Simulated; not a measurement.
Rock-salt TiN, treated with PBE-D3(BJ) (PAW).

Input file:

Input:
```yaml
crystal:
  lattice:
    - [0.0, 2.1304991535, 2.1304991535]
    - [2.1304991535, 0.0, 2.1304991535]
    - [2.1304991535, 2.1304991535, 0.0]
  atoms:
    - { symbol: Ti, position: [0.0, 0.0, 0.0] }
    - { symbol: N, position: [0.5, 0.5, 0.5] }
basis:
  ecutwfc: 520
  ecutrho_ratio: 4
  xc_grid: 2
kpoints:
  mp_grid: { grid: [22, 22, 22] }
hamiltonian:
  xc: pbe
  dispersion: d3bj
  pseudopotentials: { kind: paw }
scf:
  occupations: { method: fermi_dirac, width: 0.05 }
  convergence: { dr2_threshold: 0.0000000002 }
output:
  forces: true
  stress: true
  eigenvalues: true
```

Problem. How many irreducible k-points, plane waves at Γ does the program set up, and what pressure does the run end with?

Solution. 328 irreducible k-points, 531 plane waves at Γ; P = -10.65 GPa, so the cell is stretched on average and its volume would shrink at this level.

Output (set-up and result lines):

```
Crystal: 2 atoms, lattice volume = 19.341 Å³
Basis set: ecut = 520 eV, 531 PW (Γ), exchange–correlation on 48×48×48 points (8 copies of the dense FFT grid, shifted against one another)
Bands: 13, of which v1, the nominal top of the filled ones, is band 9 counted from 1 (8 counted from 0)
Symmetry: 48 space group operations
Space group: Fm-3m (ITA 225), of the structure as read, at distance tolerance 2.7e-5 Å
k-points: 328 of 10648
Functional: x = pbe(κ = 0.804, μ = 0.2195149727645171), c = pbe(β = 0.06672455060314922)
SCF iter   1: F=—  HF=-2888.038788 eV  |F-HF|=—  |Δ(HF+E_count)|=         —  Δρ=1.66e-3  dr2=2.39e-4
SCF iter   2: F=—  HF=-2888.038679 eV  |F-HF|=—  |Δ(HF+E_count)|=   1.10e-4  Δρ=1.02e-3  dr2=1.27e-4
  ...
SCF iter   6: F=—  HF=-2888.038717 eV  |F-HF|=—  |Δ(HF+E_count)|=   5.92e-9  Δρ=2.01e-6  dr2=5.32e-10
SCF iter   7: F=-2888.038717 eV  HF=-2888.038717 eV  |F-HF|=8.19e-12  |Δ(HF+E_count)|=  7.59e-11  Δρ=3.56e-7  dr2=1.41e-11
SCF 1 converged in 7 iterations: F = -2888.038717 eV  dr2 = 1.41e-11
SCF converged after 7 iterations
Free energy (F): -2888.038717 eV
Internal energy: -2888.031274 eV  (E = F + TS)
E sigma→0 (E₀):  -2888.034996 eV
Fermi energy:    16.867719 eV
--- Forces (eV/Å), atoms counted from 1 ---
  atom   1  Ti    -0.00000000     0.00000000     0.00000000
  atom   2  N      0.00000000    -0.00000000     0.00000000
--- Stress (GPa, compression-positive) ---
      -10.647969       0.000000       0.000000
        0.000000     -10.647969      -0.000000
       -0.000000      -0.000000     -10.647969
  P = ⅓ Tr σ = -10.6480 GPa (-106.480 kbar)
```

The cell is one volume of an energy–volume scan, off the minimum.
